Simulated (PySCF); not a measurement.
# H2O: NMR shifts at several levels of theory, part 2 of 2

PySCF 2.14.0. Atoms count from 0. The steps go on from the part before.

### 8 Shielding tensors: LC-wPBE/def2-TZVP

Job settings and geometry (Å):

```
{"job": {"kind": "nmr", "xc": "LC-wPBE", "basis": "def2-TZVP", "pop": false}, "charge": 0, "multiplicity": 1}
O      0.004291     0.378521    -0.002555
H     -0.768585    -0.189524    -0.011120
H      0.775774    -0.191535     0.001121
```

Level: GIAO LC-wPBE/def2-TZVP NMR shielding, non-relativistic, gas phase.

The program printed:

```text
coarse grid: 2328 points
cycle   1  E = -76.3564979385  dE = -8.166e-02  |g| = 6.183e-01  |ddm| = 9.510e-01
cycle   2  E = -76.3629498743  dE = -6.452e-03  |g| = 6.274e-01  |ddm| = 5.410e-01
cycle   3  E = -76.4232284470  dE = -6.028e-02  |g| = 2.850e-02  |ddm| = 2.513e-01
cycle   4  E = -76.4233583329  dE = -1.299e-04  |g| = 5.393e-03  |ddm| = 1.588e-02
cycle   5  E = -76.4233679313  dE = -9.598e-06  |g| = 7.557e-04  |ddm| = 6.835e-03
final grid: 21952 points
cycle   6  E = -76.4202925390  dE = -2.183e-05  |g| = 1.466e-03  |ddm| = 5.564e-03
cycle   7  E = -76.4202928390  dE = -2.999e-07  |g| = 2.559e-04  |ddm| = 8.363e-04
cycle   8  E = -76.4202928565  dE = -1.759e-08  |g| = 1.434e-04  |ddm| = 2.414e-04
cycle   9  E = -76.4202928600  dE = -3.464e-09  |g| = 5.890e-05  |ddm| = 9.090e-05
cycle  10  E = -76.4202928607  dE = -7.324e-10  |g| = 8.008e-06  |ddm| = 4.592e-05
converged SCF energy = -76.4202928607

GIAO shielding tensors (ppm)
atom      isotropic    diamagn.    paramagn.     s11        s22        s33       span
  0 O      338.729     386.718     -47.988    314.038    335.702    366.448     52.409
  1 H       31.425      29.923       1.502     24.338     25.766     44.170     19.832
  2 H       31.424      29.920       1.504     24.337     25.766     44.168     19.831
```

Run time: 0.5 s. Hardware: 1 thread, shared host.

Key values: δ O0 0.0, H1 0.59 ppm (means over like atoms).

### 9 Nuclear shieldings: HSE06/def2-TZVP

Job settings and geometry (Å):

```
{"job": {"kind": "nmr", "xc": "HSE06", "basis": "def2-TZVP", "pop": false}, "charge": 0, "multiplicity": 1}
O      0.004291     0.378521    -0.002555
H     -0.768585    -0.189524    -0.011120
H      0.775774    -0.191535     0.001121
```

Level: GIAO HSE06/def2-TZVP NMR shielding, non-relativistic, gas phase.

The program printed:

```text
coarse grid: 2328 points
cycle   1  E = -76.3041906937  dE =  1.311e-02  |g| = 6.867e-01  |ddm| = 9.527e-01
cycle   2  E = -76.1864698493  dE =  1.177e-01  |g| = 1.063e+00  |ddm| = 8.845e-01
cycle   3  E = -76.3869925276  dE = -2.005e-01  |g| = 2.892e-02  |ddm| = 5.696e-01
cycle   4  E = -76.3871449435  dE = -1.524e-04  |g| = 5.682e-03  |ddm| = 1.571e-02
cycle   5  E = -76.3871496528  dE = -4.709e-06  |g| = 6.298e-04  |ddm| = 2.171e-03
final grid: 21952 points
cycle   6  E = -76.3842359953  dE = -2.007e-05  |g| = 1.490e-03  |ddm| = 6.409e-03
cycle   7  E = -76.3842358249  dE =  1.704e-07  |g| = 1.596e-03  |ddm| = 1.240e-03
cycle   8  E = -76.3842362601  dE = -4.352e-07  |g| = 3.442e-04  |ddm| = 8.524e-04
cycle   9  E = -76.3842362789  dE = -1.881e-08  |g| = 2.952e-05  |ddm| = 1.662e-04
cycle  10  E = -76.3842362791  dE = -1.503e-10  |g| = 2.653e-06  |ddm| = 1.449e-05
converged SCF energy = -76.3842362791

GIAO shielding tensors (ppm)
atom      isotropic    diamagn.    paramagn.     s11        s22        s33       span
  0 O      333.694     386.715     -53.021    308.052    332.528    360.503     52.451
  1 H       31.499      29.742       1.756     24.463     25.943     44.089     19.626
  2 H       31.497      29.739       1.758     24.462     25.943     44.087     19.624
```

It took 0.6 s on 1 thread, shared host.

In short: δ O0 0.0, H1 0.45 ppm (means over like atoms).

### 10 NMR shieldings: revPBE/def2-TZVP

Job settings and geometry (Å):

```
{"job": {"kind": "nmr", "xc": "revPBE", "basis": "def2-TZVP", "pop": false}, "charge": 0, "multiplicity": 1}
O      0.004291     0.378521    -0.002555
H     -0.768585    -0.189524    -0.011120
H      0.775774    -0.191535     0.001121
```

With the program's defaults for keys left out, this is: GIAO revPBE/def2-TZVP NMR shielding, non-relativistic, gas phase.

The program printed:

```text
coarse grid: 2328 points
cycle   1  E = -76.3323248883  dE =  6.072e-02  |g| = 7.706e-01  |ddm| = 9.669e-01
cycle   2  E = -76.0169648465  dE =  3.154e-01  |g| = 1.494e+00  |ddm| = 1.298e+00
cycle   3  E = -76.4372359208  dE = -4.203e-01  |g| = 4.256e-02  |ddm| = 9.646e-01
cycle   4  E = -76.4375970352  dE = -3.611e-04  |g| = 9.278e-03  |ddm| = 2.919e-02
cycle   5  E = -76.4376107318  dE = -1.370e-05  |g| = 1.171e-03  |ddm| = 3.811e-03
cycle   6  E = -76.4376109950  dE = -2.633e-07  |g| = 5.553e-05  |ddm| = 7.723e-04
final grid: 21952 points
cycle   7  E = -76.4366203031  dE = -2.460e-05  |g| = 3.903e-03  |ddm| = 8.917e-03
cycle   8  E = -76.4366160539  dE =  4.249e-06  |g| = 6.206e-03  |ddm| = 4.623e-03
cycle   9  E = -76.4366222883  dE = -6.234e-06  |g| = 6.730e-04  |ddm| = 3.215e-03
cycle  10  E = -76.4366223675  dE = -7.917e-08  |g| = 3.457e-05  |ddm| = 3.227e-04
cycle  11  E = -76.4366223677  dE = -2.028e-10  |g| = 3.472e-06  |ddm| = 1.755e-05
converged SCF energy = -76.4366223677

GIAO shielding tensors (ppm)
atom      isotropic    diamagn.    paramagn.     s11        s22        s33       span
  0 O      333.204     385.908     -52.704    306.435    335.874    357.303     50.868
  1 H       31.936      30.033       1.903     25.053     26.653     44.102     19.050
  2 H       31.935      30.030       1.905     25.052     26.652     44.100     19.049
```

Wall time 0.4 s (1 thread, shared host).

This run: δ O0 0.0, H1 0.08 ppm (means over like atoms).

### 11 Shielding tensors: OLYP/def2-TZVP

Job settings and geometry (Å):

```
{"job": {"kind": "nmr", "xc": "OLYP", "basis": "def2-TZVP", "pop": false}, "charge": 0, "multiplicity": 1}
O      0.004291     0.378521    -0.002555
H     -0.768585    -0.189524    -0.011120
H      0.775774    -0.191535     0.001121
```

With the program's defaults for keys left out, this is: GIAO OLYP/def2-TZVP NMR shielding, non-relativistic, gas phase.

The program printed:

```text
coarse grid: 2328 points
cycle   1  E = -76.3282556610  dE =  5.962e-02  |g| = 7.722e-01  |ddm| = 9.644e-01
cycle   2  E = -75.9934280189  dE =  3.348e-01  |g| = 1.506e+00  |ddm| = 1.417e+00
cycle   3  E = -76.4358855857  dE = -4.425e-01  |g| = 3.764e-02  |ddm| = 1.076e+00
cycle   4  E = -76.4361609007  dE = -2.753e-04  |g| = 8.712e-03  |ddm| = 2.895e-02
cycle   5  E = -76.4361731496  dE = -1.225e-05  |g| = 7.279e-04  |ddm| = 3.697e-03
cycle   6  E = -76.4361732553  dE = -1.057e-07  |g| = 8.840e-05  |ddm| = 6.691e-04
final grid: 21952 points
cycle   7  E = -76.4385257738  dE = -2.324e-05  |g| = 6.530e-03  |ddm| = 1.190e-02
cycle   8  E = -76.4385110320  dE =  1.474e-05  |g| = 1.114e-02  |ddm| = 8.302e-03
cycle   9  E = -76.4385319319  dE = -2.090e-05  |g| = 6.305e-04  |ddm| = 5.784e-03
cycle  10  E = -76.4385320055  dE = -7.355e-08  |g| = 1.975e-05  |ddm| = 3.571e-04
cycle  11  E = -76.4385320055  dE = -5.356e-11  |g| = 3.436e-06  |ddm| = 8.820e-06
converged SCF energy = -76.4385320055

GIAO shielding tensors (ppm)
atom      isotropic    diamagn.    paramagn.     s11        s22        s33       span
  0 O      335.754     385.911     -50.157    309.521    340.678    357.064     47.542
  1 H       31.857      29.915       1.942     24.942     26.535     44.094     19.153
  2 H       31.856      29.912       1.943     24.941     26.534     44.092     19.152
```

Wall time 0.4 s (1 thread, shared host).

In short: δ O0 0.0, H1 0.17 ppm (means over like atoms).

### 12 NMR shieldings: HCTH407/def2-TZVP

Job settings and geometry (Å):

```
{"job": {"kind": "nmr", "xc": "HCTH407", "basis": "def2-TZVP", "pop": false}, "charge": 0, "multiplicity": 1}
O      0.004291     0.378521    -0.002555
H     -0.768585    -0.189524    -0.011120
H      0.775774    -0.191535     0.001121
```

With the program's defaults for keys left out, this is: GIAO HCTH407/def2-TZVP NMR shielding, non-relativistic, gas phase.

The program printed:

```text
coarse grid: 2328 points
cycle   1  E = -76.3341410907  dE =  6.452e-02  |g| = 8.046e-01  |ddm| = 9.650e-01
cycle   2  E = -75.9925431399  dE =  3.416e-01  |g| = 1.537e+00  |ddm| = 1.366e+00
cycle   3  E = -76.4501040076  dE = -4.576e-01  |g| = 3.944e-02  |ddm| = 1.016e+00
cycle   4  E = -76.4504345832  dE = -3.306e-04  |g| = 9.196e-03  |ddm| = 3.260e-02
cycle   5  E = -76.4504480068  dE = -1.342e-05  |g| = 1.208e-03  |ddm| = 3.881e-03
cycle   6  E = -76.4504482978  dE = -2.909e-07  |g| = 7.690e-05  |ddm| = 9.811e-04
final grid: 21952 points
cycle   7  E = -76.4526277957  dE = -2.704e-05  |g| = 1.868e-03  |ddm| = 9.652e-03
cycle   8  E = -76.4526274565  dE =  3.392e-07  |g| = 2.204e-03  |ddm| = 1.929e-03
cycle   9  E = -76.4526282375  dE = -7.811e-07  |g| = 6.643e-04  |ddm| = 1.380e-03
cycle  10  E = -76.4526283077  dE = -7.012e-08  |g| = 2.867e-05  |ddm| = 3.234e-04
cycle  11  E = -76.4526283078  dE = -1.254e-10  |g| = 3.784e-06  |ddm| = 1.376e-05
converged SCF energy = -76.4526283078

GIAO shielding tensors (ppm)
atom      isotropic    diamagn.    paramagn.     s11        s22        s33       span
  0 O      334.457     385.959     -51.501    307.925    337.551    357.896     49.971
  1 H       31.725      29.840       1.885     24.790     26.362     44.023     19.233
  2 H       31.724      29.837       1.887     24.789     26.361     44.021     19.232
```

Wall time 0.4 s (1 thread, shared host).

Key values: δ O0 0.0, H1 0.23 ppm (means over like atoms).

### 13 NMR shieldings: wB97X/def2-TZVP

Job settings and geometry (Å):

```
{"job": {"kind": "nmr", "xc": "wB97X", "basis": "def2-TZVP", "pop": false}, "charge": 0, "multiplicity": 1}
O      0.004291     0.378521    -0.002555
H     -0.768585    -0.189524    -0.011120
H      0.775774    -0.191535     0.001121
```

Level: GIAO wB97X/def2-TZVP NMR shielding, non-relativistic, gas phase.

The program printed:

```text
coarse grid: 2328 points
cycle   1  E = -76.3745676410  dE = -7.283e-02  |g| = 6.146e-01  |ddm| = 9.475e-01
cycle   2  E = -76.3789003703  dE = -4.333e-03  |g| = 6.358e-01  |ddm| = 5.478e-01
cycle   3  E = -76.4414078694  dE = -6.251e-02  |g| = 2.665e-02  |ddm| = 2.589e-01
cycle   4  E = -76.4415324693  dE = -1.246e-04  |g| = 6.098e-03  |ddm| = 1.555e-02
cycle   5  E = -76.4415423488  dE = -9.879e-06  |g| = 7.945e-04  |ddm| = 6.261e-03
final grid: 21952 points
cycle   6  E = -76.4390727616  dE = -1.837e-05  |g| = 3.428e-03  |ddm| = 5.896e-03
cycle   7  E = -76.4390728635  dE = -1.019e-07  |g| = 3.533e-03  |ddm| = 2.797e-03
cycle   8  E = -76.4390747128  dE = -1.849e-06  |g| = 1.090e-04  |ddm| = 1.364e-03
cycle   9  E = -76.4390747177  dE = -4.944e-09  |g| = 2.811e-05  |ddm| = 1.412e-04
cycle  10  E = -76.4390747181  dE = -3.300e-10  |g| = 5.540e-06  |ddm| = 3.943e-05
converged SCF energy = -76.4390747181

GIAO shielding tensors (ppm)
atom      isotropic    diamagn.    paramagn.     s11        s22        s33       span
  0 O      335.116     387.261     -52.145    309.579    332.402    363.366     53.787
  1 H       31.509      29.838       1.671     24.461     25.921     44.144     19.682
  2 H       31.508      29.834       1.673     24.460     25.921     44.142     19.681
```

Run time: 0.4 s. Hardware: 1 thread, shared host.

In short: δ O0 0.0, H1 0.57 ppm (means over like atoms).

### 14 Comparing the runs: NMR shifts

Isotropic shieldings (ppm), means over like atoms, with basis size and wall time:

```
                run     H1     O0  functions   time
 mPW1PW91/def2-TZVP  31.51  333.1         43  0.4 s
     WP04/def2-TZVP  31.61  321.6         43  0.3 s
    B97-2/def2-TZVP  31.59  332.3         43  0.4 s
BHandHLYP/def2-TZVP  31.29  332.7         43  0.4 s
CAM-B3LYP/def2-TZVP  31.42  336.3         43  0.4 s
  wB97X-D/def2-TZVP  31.51  332.7         43  0.4 s
  LC-wPBE/def2-TZVP  31.42  338.7         43  0.5 s
    HSE06/def2-TZVP  31.50  333.7         43  0.6 s
   revPBE/def2-TZVP  31.94  333.2         43  0.4 s
     OLYP/def2-TZVP  31.86  335.8         43  0.4 s
  HCTH407/def2-TZVP  31.72  334.5         43  0.4 s
    wB97X/def2-TZVP  31.51  335.1         43  0.4 s
```

### 15 Results

What follows sums up all 2 parts.

| quantity | value |
| --- | --- |
| 1H shifts against TMS (mPW1PW91/def2-TZVP, means over atoms taken as alike) | 0.48 ppm |
| shieldings of O (mPW1PW91/def2-TZVP) | O0 333.1 ppm |
| range of the shielding of O0 | 321.6 to 338.7 ppm |

What this shows: Single values in the summary come from the first run of each kind that ended normally (mPW1PW91/def2-TZVP), which need not be the best level. At mPW1PW91/def2-TZVP: Shielding is most anisotropic at O0 (span 53 ppm, paramagnetic term -54 ppm). In ppm, O0 moves most: its shielding spreads over 17.1 ppm, from 321.6 (WP04/def2-TZVP) to 338.7 (LC-wPBE/def2-TZVP).
